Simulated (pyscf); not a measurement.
H₃C–Te–TeH + hydrogen (H₂) → H₃C–TeH + TeH₂, a four-centre exchange (singlet surface; Te–Te, H–H broken, H–Te, H–Te formed). Single points on ωB97X-D3(BJ)/def2-SVP structures (PySCF, gas phase). Energies in kJ/mol from the separated reactants.

Small-basis levels: PySCF, no dispersion term, spherical d functions. AM1 to PM7: differences of heats of formation from MOPAC, which are fitted to 298 K values and so differ in kind from electronic energies by zero-point and thermal terms. GFN2-xTB: tblite. 

```
level                   barrier  reaction energy
----------------------  -------  ---------------
SVWN5/6-31G*+LANL2DZ      189.0            +35.4
BP86/6-31G*+LANL2DZ       231.3            +32.0
B3LYP/6-31G*+LANL2DZ      261.6            +23.2
B3LYP/def2-SVP            253.5            +36.6
GFN2-xTB                  244.3            +30.5
AM1                       221.5            +92.7
PM7                       485.6           +186.8
ωB97M-D3(BJ)/def2-TZVP    285.9            +43.1
```

Against the last row the barrier runs from -97.0 (SVWN5/6-31G*+LANL2DZ) to +199.7 kJ/mol (PM7). ωB97M-D3(BJ)/def2-TZVP has limits of its own. On the product side the descent ends in a complex (not fully relaxed), 19.6 kJ/mol under the separated species and 242.5 kJ/mol under the saddle at ωB97X-D3(BJ)/def2-TZVP. At ωB97X-D3(BJ)/def2-TZVP the barrier from the zero used here is 306.6 kJ/mol. The same reactants have a lower exit, to H₃C–Te• + TeH• + H₂ (no saddle counted: cutting one bond costs +193.9 kJ/mol at ωB97M-D3(BJ)/def2-TZVP, against +285.9 kJ/mol here). This is the saddle that the search found; another between the same sides may lie lower. A restricted solution here is unstable towards spin polarisation, so biradical character is likely and single-reference numbers are less safe. In the def2 sets elements past Kr carry core potentials, without spin-orbit coupling.
